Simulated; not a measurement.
Species: CCl$_{2}$F, net charge 0, doublet state. SMILES: Cl[C](Cl)F
Coordinates optimised at B3LYP-D3(BJ)/def2-TZVP:
```xyz
4

C     -0.0366    -0.4507    -0.0829
F     -0.1206    -1.3046     0.9320
Cl    -1.4315     0.5475    -0.2506
Cl     1.5082     0.3022    -0.2135
```
Charge 0, spin multiplicity 2.

Wanted: enthalpy of formation at 298 K, in kcal/mol. Terms: non-relativistic; spin-orbit terms left out; UHF or UKS for open shells; no dispersion term unless named; valence correlation only. CBS marks a two-point X^-3 extrapolation of the correlation energy; Hartree-Fock from the larger set. [CCSD(T)-MP2]/basis is that difference in the basis named. Ab initio and DFT rows: single points at B3LYP-D3(BJ) geometries, with unscaled harmonic terms from B3LYP/6-31G* at its own minima, enthalpies of formation by atomisation with measured atoms.

```
species     coefficient  E at HF/STO-3G, Eh  E at PBE/def2-TZVPD, Eh  H(298 K) - E, kcal/mol
----------  -----------  ---------------------------  --------------------------------  ----------------------
F[C](Cl)Cl           +1                  -1044.53989                       -1057.86225                    8.59
C atom               -1                    -37.19839                         -37.79605                       -
Cl atom              -2                   -454.54219                        -459.95933                       -
F atom               -1                    -97.98651                         -99.67049                       -
```

The atoms take no thermal term, since their enthalpies of formation at 0 K are used: the result is the sum of coefficient times E, plus the molecule's thermal term, plus number times (enthalpy of formation minus H(298) - H(0)) over the atoms. Measured values of the atoms (G2/97 table in ASE), kcal/mol:

```tsv
atom	number	enthalpy of formation of the gas at 0 K	H(298) - H(0) of the element's standard state
C	1	169.98	0.25
Cl	2	28.59	1.10
F	1	18.47	1.05
```

Coupled cluster is a level with limits of its own, used here on species with T1 under 0.025 (0.045 for open shells) and stable references: RI-MP2/CBS(cc-pV(T+d)Z,cc-pV(Q+d)Z)+[CCSD(T)-MP2]/cc-pV(T+d)Z. Value to compare with, RI-MP2/CBS(cc-pV(T+d)Z,cc-pV(Q+d)Z)+[CCSD(T)-MP2]/cc-pV(T+d)Z: -22.9 kcal/mol. 1 Eh = 627.5095 kcal/mol.

**Question.** Work the quantity out at each level, and compare with RI-MP2/CBS(cc-pV(T+d)Z,cc-pV(Q+d)Z)+[CCSD(T)-MP2]/cc-pV(T+d)Z.

**Answer.** 
- HF/STO-3G: the sum of coefficient times E is -0.27061 Eh, or -169.81 kcal/mol; the thermal terms add 8.59; the atoms' measured terms add 242.13. Result: 80.9 kcal/mol. Its difference against RI-MP2/CBS(cc-pV(T+d)Z,cc-pV(Q+d)Z)+[CCSD(T)-MP2]/cc-pV(T+d)Z is 103.8 kcal/mol.
- PBE/def2-TZVPD: the sum of coefficient times E is -0.47705 Eh, or -299.35 kcal/mol; the thermal terms add 8.59; the atoms' measured terms add 242.13. Result: -48.6 kcal/mol. Its difference against RI-MP2/CBS(cc-pV(T+d)Z,cc-pV(Q+d)Z)+[CCSD(T)-MP2]/cc-pV(T+d)Z is -25.7 kcal/mol.
